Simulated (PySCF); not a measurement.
C4H8F2.
Atom-mapped SMILES: `[CH3:1][C@@H:2]([F:3])[C@@H:4]([CH3:5])[F:6]` (hydrogens: H7, H8, H9 on C1; H10 on C2; H11 on C4; H12, H13, H14 on C5)

A PySCF run (density fitting, gas phase, GFN2-xTB geometry) gave HOMO -8.98 eV, LUMO 1.39 eV, dipole 3.02 D.

Question: Which of these levels was it?
A. CAM-B3LYP/def2-SVPD
B. PBE/pcSseg-0
C. PBE0/pcSseg-1

Answer: C. It is PBE0/pcSseg-1. All candidates on this geometry:

```tsv
level and settings	kind	basis functions	SCF cycles	E (Eh)	HOMO (eV)	LUMO (eV)	dipole (D)
PBE/pcSseg-0, grid level 4	GGA	70	14	-355.7095	-6.99	1.14	2.89
PBE0/pcSseg-1	global hybrid	142	12	-356.5107	-8.98	1.39	3.02
CAM-B3LYP/def2-SVPD	range-separated hybrid	190	12	-356.5494	-10.62	1.26	3.23
```

The nearest other candidate, by the summed differences of HOMO and LUMO, is CAM-B3LYP/def2-SVPD: its HOMO differs by -1.64 eV and its LUMO by -0.13 eV. Cycle counts include a coarse-grid stage where the run had one.

Shape of the structure used: `[CH3:1][C@@H:2]([F:3])[C@@H:4]([CH3:5])[F:6]`: C1–C2–C4–C5 49°.

Wall time of the runs with 14 atoms in the input: PBE0/pcSseg-1 NMR shielding, 13 s; TDDFT CAM-B3LYP/def2-SVPD, 30 s; TDDFT PBE/pcSseg-0, 38 s. They ran on one thread (processor not recorded). This isn't a like-for-like benchmark.
